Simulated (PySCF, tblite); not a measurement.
Isomers of C4H8P2, one GFN2-xTB conformer each. Single-point energies are computed at PBE0/pcSseg-1 (PySCF, gas phase, no added dispersion term), electronic only.

```
   SMILES  GFN2-xTB relative energy (kJ/mol)
C#CP(C)CP                              211.0
PP1CC=CC1                                0.0
C#CPP(C)C                              153.9
```

Conformers: `[CH:1]#[C:2][P:3]([CH3:4])[CH2:5][PH2:6]` with C2–P3–C5–P6 77°, P3–C5–P6–H -47° and 45°; `[PH2:1][P:2]1[CH2:3][CH:4]=[CH:5][CH2:6]1` with H–P1–P2–C3 180° and -88°, P1–P2–C3–C4 -79°, P2–C3–C4–C5 -14°, C4–C5–C6–P2 14°, P1–P2–C6–C5 79°; `[CH:1]#[C:2][PH:3][P:4]([CH3:5])[CH3:6]` with C2–P3–P4–C5 -78°.

What does PBE0/pcSseg-1 give for the same structures?

```tsv
SMILES	PBE0/pcSseg-1 E (Eh)	PBE0/pcSseg-1 (kJ/mol)	GFN2-xTB (kJ/mol)	point group
PP1CC=CC1	-839.42383	0.0	0.0	Cs
C#CPP(C)C	-839.37419	130.4	153.9	C1
C#CP(C)CP	-839.36139	163.9	211.0	C1
```

Both levels put the same isomer lowest; measured from each level's own lowest isomer, the values differ by up to 47.1 kJ/mol (C#CP(C)CP: 211.0 against 163.9). As drawn, the lowest has a C=C bond outside aromatic rings, which the highest lacks; the highest has a C≡C bond, which the lowest lacks.

Which frontier levels, dipoles and rotational constants go with these structures?

```
   SMILES  HOMO (eV, PBE0/pcSseg-1)  LUMO (eV)  dipole (D)     A, B, C (MHz)
PP1CC=CC1                     -6.37       0.21        0.74  3632, 1877, 1819
C#CPP(C)C                     -6.40      -0.35        0.97  4120, 1498, 1251
C#CP(C)CP                     -6.98      -0.14        1.55  3043, 1584, 1158
```

What happens when harmonic zero-point energies from GFN2-xTB frequencies are added?

```csv
SMILES,ZPE (kJ/mol),electronic (kJ/mol),with ZPE (kJ/mol)
PP1CC=CC1,274.8,0.0,0.0
C#CPP(C)C,268.3,130.4,123.8
C#CP(C)CP,263.1,163.9,152.2
```

The zero-point energies span 11.7 kJ/mol. The order is unchanged.

Wall-clock times with 14 atoms in the input, where recorded: PBE0/pcSseg-1 NMR shielding in PySCF (3 runs), 19 s to 1.8 min each. They ran on one thread of Arm Neoverse V2 (where recorded). The times give a sense of scale. Some hosts were shared with other jobs.
